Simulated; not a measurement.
Two structures of CH6N2O2, singlet, reached by relaxing down either side of one saddle point (PBE0-D4/def2-TZVP). Energies are electronic, without zero-point energy. Basis: def2-TZVPP and def2-QZVPP; cores frozen in the correlated methods. Extrapolation: Hartree–Fock as exp(−7.88 √X), correlation as X^−2.97. First:

```xyz
11
angstrom
H -0.3690 -1.3808 -0.0701
N -0.4116 -0.7706 -0.8792
C -0.1073 0.5230 -0.6584
O -0.4072 1.2831 -1.7368
N 0.4190 0.9241 0.4362
H 0.3432 -0.4882 1.6219
O 0.1396 -1.4163 1.8786
H -1.0351 -0.9855 -1.6347
H -0.1843 2.1980 -1.5446
H 0.6344 1.9124 0.4446
H 0.9781 -1.7993 2.1427
```

Second:

H1  (-0.211, -1.550, 0.827)
N2  (-0.529, -0.760, -0.804)
C3  (-0.193, 0.462, -0.713)
O4  (-0.449, 1.354, -1.696)
N5  (0.481, 0.965, 0.366)
H6  (0.572, 0.286, 1.121)
O7  (0.127, -1.546, 1.752)
H8  (-0.911, -0.968, -1.719)
H9  (0.131, 2.116, -1.597)
H10  (0.198, 1.883, 0.670)
H11  (0.785, -2.242, 1.792)
(Å)

Q: Which bonds change from the first to the second?

A: CH₄N₂O ([NH][C]([NH2])[OH]) + H₂O → CH₄N₂O ([NH][C]([NH2])[OH]) + H₂O; bonds formed: H1–O7, N5–H6; bonds broken: H1–N2, H6–O7.

Q: Give the saddle point's structure and its height above each. (An estimate is asked for; the value comes from the calculation.)

A: The calculation gives: 0.890 eV above the first and 0.843 eV above the second (CCSD(T) at an estimated basis limit (MP2 extrapolated from triple and quadruple zeta, plus CCSD(T) − MP2 in triple zeta)).
H1  (-0.296, -1.341, 0.339)
N2  (-0.511, -0.815, -0.718)
C3  (-0.159, 0.438, -0.619)
O4  (-0.386, 1.245, -1.665)
N5  (0.410, 0.853, 0.496)
H6  (0.391, -0.062, 1.259)
O7  (0.082, -1.303, 1.590)
H8  (-0.902, -1.124, -1.591)
H9  (0.007, 2.108, -1.503)
H10  (0.500, 1.839, 0.667)
H11  (0.863, -1.838, 1.746)
(Å)

The T1 diagnostic stays at or below 0.014.

Labels in which every atom is bracketed show which atoms are joined, not bond orders.

For scale, one of the runs: CCSD(T)/def2-TZVPP, 239 basis functions, launched by `dft run in.yaml --threads 4 --pin off --events-out ev --progress --plain --max-ram 9574MiB`. The run took 2.4 min on 4 CPU threads of a Oxide Virtual Turin-like (shared host), with 5 GiB of host memory at its peak.
